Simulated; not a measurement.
## Nudged elastic band run: C₂H₉B

input.yaml

```yaml
crystal:
  periodic: [false, false, false]
  atoms:
    - { symbol: B, position_ang: [0.107418, 0.333566, 0.242953] }
    - { symbol: C, position_ang: [0.124334, 0.420491, 1.808646] }
    - { symbol: H, position_ang: [-0.731508, -0.07415, 2.283542] }
    - { symbol: H, position_ang: [1.052426, 0.078911, 2.281437] }
    - { symbol: H, position_ang: [0.014775, 1.490715, 2.059218] }
    - { symbol: C, position_ang: [1.396657, 0.163071, -0.633776] }
    - { symbol: H, position_ang: [1.38962, -0.873362, -1.012912] }
    - { symbol: H, position_ang: [1.387385, 0.794471, -1.531334] }
    - { symbol: H, position_ang: [2.343727, 0.305041, -0.100736] }
    - { symbol: H, position_ang: [-0.952622, 0.42057, -0.320497] }
    - { symbol: H, position_ang: [-0.563286, -2.962397, 0.321774] }
    - { symbol: H, position_ang: [-0.444627, -2.669027, 0.993785] }
basis:
  gaussian: { orbitals: "6-31G*" }
hamiltonian:
  xc: b3lyp
  dispersion: d4
neb:
  order_check: false
  images: 5
  f_tol: 0.05
  max_iterations: 60
  final_atoms:
    - { symbol: B, position_ang: [-0.12558354, -0.42356421, -0.73491608] }
    - { symbol: C, position_ang: [0.00512505, -0.22036607, 2.45946636] }
    - { symbol: H, position_ang: [-0.49010806, -0.21983408, 3.43504916] }
    - { symbol: H, position_ang: [1.08711362, -0.30556753, 2.59492582] }
    - { symbol: H, position_ang: [-0.22566891, 0.71309508, 1.93798256] }
    - { symbol: C, position_ang: [1.38230746, -0.03890679, -0.85602137] }
    - { symbol: H, position_ang: [2.07314381, -0.75853269, -0.40342366] }
    - { symbol: H, position_ang: [1.59559631, -0.05705414, -1.94160411] }
    - { symbol: H, position_ang: [1.62767139, 0.97284219, -0.5160805] }
    - { symbol: H, position_ang: [-0.98374027, 0.41153228, -0.77193657] }
    - { symbol: H, position_ang: [-0.46460401, -1.57239117, -0.68856142] }
    - { symbol: H, position_ang: [-0.35695385, -1.07335286, 1.87721982] }
  initial_path:
    images:
      - { positions_ang: [[0.107418, 0.333566, 0.242953], [0.124334, 0.420491, 1.808646], [-0.731508, -0.07415, 2.283542], [1.052426, 0.078911, 2.281437], [0.014775, 1.490715, 2.059218], [1.396657, 0.163071, -0.633776], [1.38962, -0.873362, -1.012912], [1.387385, 0.794471, -1.531334], [2.343727, 0.305041, -0.100736], [-0.952622, 0.42057, -0.320497], [-0.563286, -2.962397, 0.321774], [-0.444627, -2.669027, 0.993785]] }
      - { positions_ang: [[0.07138512, 0.22245623, 0.16218256], [0.08255875, 0.27824683, 1.8559743], [-0.82085071, -0.15618368, 2.29567148], [0.95798168, -0.18599698, 2.29392416], [0.08561351, 1.3316923, 2.14766454], [1.39278403, 0.11133405, -0.68888944], [1.49921769, -0.92776824, -0.9995193], [1.34054802, 0.70251799, -1.61250499], [2.28002132, 0.38560926, -0.13562411], [-0.97877435, 0.27988675, -0.4118419], [-0.43770144, -2.44262837, 0.36976684], [-0.34848464, -2.17126613, 1.11529586]] }
      - { positions_ang: [[0.03535225, 0.11134646, 0.08141212], [0.04078351, 0.13600266, 1.9033026], [-0.91019342, -0.23821737, 2.30780096], [0.86353736, -0.45090496, 2.30641133], [0.15645202, 1.1726696, 2.23611107], [1.38891106, 0.05959709, -0.74400289], [1.60881539, -0.98217447, -0.9861266], [1.29371104, 0.61056497, -1.69367598], [2.21631565, 0.46617751, -0.17051222], [-1.00492671, 0.1392035, -0.50318681], [-0.31211687, -1.92285974, 0.41775969], [-0.25234227, -1.67350526, 1.23680673]] }
      - { positions_ang: [[-0.00068063, 0.00023669, 0.00064168], [-0.00099174, -0.00624151, 1.9506309], [-0.99953613, -0.32025105, 2.31993044], [0.76909305, -0.71581294, 2.31889849], [0.22729053, 1.0136469, 2.32455761], [1.38503809, 0.00786014, -0.79911633], [1.71841308, -1.03658071, -0.9727339], [1.24687405, 0.51861196, -1.77484698], [2.15260997, 0.54674577, -0.20540032], [-1.03107906, -0.00147974, -0.59453171], [-0.18653231, -1.40309112, 0.46575253], [-0.15619991, -1.17574439, 1.35831759]] }
      - { positions_ang: [[-0.04231493, -0.14103027, -0.24454424], [0.00104719, -0.07761636, 2.12024272], [-0.82972678, -0.28677873, 2.69163668], [0.8750999, -0.57906447, 2.4109076], [0.07630405, 0.91346296, 2.19569926], [1.38412788, -0.00772884, -0.81808468], [1.83665666, -0.94389804, -0.78296382], [1.36311481, 0.32672326, -1.83043269], [1.97763045, 0.68877791, -0.30896038], [-1.01529946, 0.13619093, -0.65366666], [-0.27922288, -1.45952447, 0.08098121], [-0.22311789, -1.14161388, 1.531285]] }
      - { positions_ang: [[-0.08394924, -0.28229724, -0.48973016], [0.00308612, -0.14899121, 2.28985454], [-0.65991742, -0.25330641, 3.06334292], [0.98110676, -0.442316, 2.50291671], [-0.07468243, 0.81327902, 2.06684091], [1.38321767, -0.02331782, -0.83705303], [1.95490023, -0.85121537, -0.59319374], [1.47935556, 0.13483456, -1.8860184], [1.80265092, 0.83081005, -0.41252044], [-0.99951987, 0.27386161, -0.71280162], [-0.37191344, -1.51595782, -0.3037901], [-0.29003587, -1.10748337, 1.70425241]] }
      - { positions_ang: [[-0.12558354, -0.42356421, -0.73491608], [0.00512505, -0.22036607, 2.45946636], [-0.49010806, -0.21983408, 3.43504916], [1.08711362, -0.30556753, 2.59492582], [-0.22566891, 0.71309508, 1.93798256], [1.38230746, -0.03890679, -0.85602137], [2.07314381, -0.75853269, -0.40342366], [1.59559631, -0.05705414, -1.94160411], [1.62767139, 0.97284219, -0.5160805], [-0.98374027, 0.41153228, -0.77193657], [-0.46460401, -1.57239117, -0.68856142], [-0.35695385, -1.07335286, 1.87721982]] }
```

Run as:

```bash
$ dft run input.yaml --threads 1 --pin off --max-ram 2048MiB --backend cpu --events-out ev --progress --plain --runs-dir out
```

Output, in part (warnings, iteration lines, the closing report on the highest movable image, with atoms numbered from 0):

```
NEB end point (image 0): max|allowed force component| = 2.306e-2 eV/Å (the criterion of neb.relax_end_points is 1.000e-2)
NEB end point (image 6): max|allowed force component| = 2.595e-2 eV/Å (the criterion of neb.relax_end_points is 1.000e-2)
NEB iter   1: max|band force component| = 5.701e0 eV/Å  barrier→ = 3.4364 eV  barrier← = 3.7092 eV  Δτ_max = 0.2000 Å  (155 SCF iters)
NEB iter   2: max|band force component| = 2.947e0 eV/Å  barrier→ = 1.9708 eV  barrier← = 2.2436 eV  Δτ_max = 0.2000 Å  (126 SCF iters)
NEB iter   3: max|band force component| = 2.552e0 eV/Å  barrier→ = 1.5553 eV  barrier← = 1.8281 eV  Δτ_max = 0.2000 Å  (117 SCF iters)
NEB iter   4: max|band force component| = 1.040e0 eV/Å  barrier→ = 1.2773 eV  barrier← = 1.5500 eV  Δτ_max = 0.1742 Å  (121 SCF iters)
NEB iter   5: max|band force component| = 5.704e-1 eV/Å  barrier→ = 1.0956 eV  barrier← = 1.3684 eV  Δτ_max = 0.0787 Å  (114 SCF iters)
NEB iter   6: max|band force component| = 3.571e-1 eV/Å  barrier→ = 1.1115 eV  barrier← = 1.3843 eV  CI = image 3  Δτ_max = 0.1336 Å  (110 SCF iters)
NEB iter   7: max|band force component| = 2.106e-1 eV/Å  barrier→ = 1.0669 eV  barrier← = 1.3397 eV  CI = image 3  Δτ_max = 0.1980 Å  (107 SCF iters)
NEB iter   8: max|band force component| = 2.281e-1 eV/Å  barrier→ = 1.0427 eV  barrier← = 1.3155 eV  CI = image 3  Δτ_max = 0.1002 Å  (110 SCF iters)
NEB iter   9: max|band force component| = 2.031e-1 eV/Å  barrier→ = 1.0322 eV  barrier← = 1.3049 eV  CI = image 3  Δτ_max = 0.0997 Å  (107 SCF iters)
NEB iter  10: max|band force component| = 2.900e-1 eV/Å  barrier→ = 1.0249 eV  barrier← = 1.2976 eV  CI = image 3  Δτ_max = 0.0506 Å  (108 SCF iters)
NEB iter  11: max|band force component| = 3.989e-1 eV/Å  barrier→ = 1.0221 eV  barrier← = 1.2948 eV  CI = image 3  Δτ_max = 0.0250 Å  (113 SCF iters)
NEB iter  12: max|band force component| = 9.096e-2 eV/Å  barrier→ = 1.0209 eV  barrier← = 1.2937 eV  CI = image 3  Δτ_max = 0.0499 Å  (111 SCF iters)
NEB iter  13: max|band force component| = 2.080e-2 eV/Å  barrier→ = 1.0201 eV  barrier← = 1.2929 eV  CI = image 3  Δτ_max = 0.0000 Å  (220 SCF iters)
Total energy: -2895.97532967 eV, -106.4251304029 hartree
Atom 0 at    -0.086172    -0.225015     0.106954 Å, force    -0.005123     0.002358     0.005250 eV/Å
Atom 1 at     0.106258    -0.155673     1.874639 Å, force    -0.007793    -0.003050    -0.007021 eV/Å
Atom 2 at    -0.789931    -0.275449     2.491675 Å, force     0.000766     0.001186    -0.000865 eV/Å
Atom 3 at     0.926223    -0.745627     2.298052 Å, force     0.000282    -0.000112     0.002469 eV/Å
Atom 4 at     0.399056     0.896115     1.915031 Å, force     0.003830    -0.000685     0.000233 eV/Å
Atom 5 at     1.331548    -0.020961    -0.598345 Å, force    -0.005414    -0.001060     0.001969 eV/Å
Atom 6 at     2.091841    -0.735123    -0.255853 Å, force     0.001749    -0.000170    -0.001556 eV/Å
Atom 7 at     1.261287    -0.117784    -1.688141 Å, force     0.001380     0.000292    -0.000506 eV/Å
Atom 8 at     1.721576     0.985096    -0.392246 Å, force     0.002131     0.000262     0.000007 eV/Å
Atom 9 at    -1.055499     0.432216    -0.136826 Å, force     0.000853    -0.000625    -0.000080 eV/Å
Atom 10 at    -0.491342    -1.429186    -0.123153 Å, force    -0.000440    -0.002731    -0.003198 eV/Å
Atom 11 at    -0.290546    -1.180710     0.900312 Å, force     0.007779     0.004334     0.003300 eV/Å
Dipole moment:     0.015472    -0.163496     0.286563 e Å
```

It converged. A vibrational analysis at the climbing image gives one clearly imaginary mode, 1150i cm⁻¹: a first-order saddle point. The orbitals stay closed-shell, which can raise the energy where a bond breaks towards radicals; this wasn't checked here.

Final band (atoms are numbered from 1 in the order of the input):

```
image  path coordinate (Å)  energy (eV)  B1–C2 (Å)  H11–H12 (Å)  B1–H11 (Å)
    0                 0.00         0.00       1.57         0.74        3.36
    1                 1.34         0.02       1.57         0.74        3.01
    2                 2.68         0.08       1.58         0.74        2.37
    3                 4.02         1.02       1.78         1.07        1.29
    4                 4.84         0.00       2.39         1.74        1.20
    5                 5.66        -0.25       2.94         2.26        1.20
    6                 6.49        -0.27       3.20         2.62        1.20
```

The run took 66 s on 1 thread of AMD EPYC 9R45 96-Core Processor (Zen 5), on a shared host, peak memory 0.14 GiB.
